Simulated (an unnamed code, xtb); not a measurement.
PBE-D3(BJ) against CCSD(T) for PH3, multiplicity 1. Each level is taken at its own relaxed geometries (xtb for GFN1-xTB, GFN2-xTB; the unnamed code for the rest; where no basis is named, def2-TZVP; correlated levels with the program's default frozen cores; DFT functionals carry a dispersion term only where D3 is named).

The structure compared is the lowest at CCSD(T) among those that both levels reach and that pass the checks made (modes over 15 cm⁻¹, clear bonding, no singlet with degenerate open orbitals and, where defined, T1 under 0.022 for singlets or 0.03 for open shells and <S²> within 0.1 of the pure value). Its geometry at CCSD(T):

```xyz
4

P      0.0000     0.0000    -0.4285
H      1.1934     0.0000     0.3363
H     -0.5967     1.0335     0.3363
H     -0.5967    -1.0335     0.3363
```
Charge 0, spin multiplicity 1.

```csv
quantity,GFN1-xTB,GFN2-xTB,HF/6-31G*,HF,PBE-D3(BJ),PBE0-D3(BJ),CCSD(T),PBE-D3(BJ) − CCSD(T)
D3h saddle (trigonal planar; mode on H atoms) above the C3v minimum (kcal/mol),54.3,41.3,-,36.4,33.2,33.4,34.4,-1.1
mean P–H bond (Å),1.394,1.387,1.403,1.405,1.431,1.420,1.417,+0.014
highest mode (cm⁻¹),2349,2393,2607,2537,2342,2424,2432,-90
harmonic zero-point energy (kcal/mol),15.12,15.02,16.43,15.99,14.55,15.06,15.21,-0.66
```

A dash: no height is listed; HF/6-31G* also reaches the trigonal planar saddle (imaginary mode 1249i cm⁻¹).

Energy differences are electronic, without zero-point terms. The ab initio and DFT runs are restricted. Only some starts were tried; other isomers or loose complexes may lie lower. Modes are matched by rank, not by symmetry. 

CCSD(T) is a level with limits of its own, so these are differences from it and not errors. Differences are taken before rounding.
Bonds are judged by distance (1.2 times the sum of covalent radii, 1.32 for bridging hydrogen, 1.5 where pieces are held stiffly; atoms across a flat four-ring of two O, N, S or halogen bridges, and doubly bridged s-block atoms, are not joined).
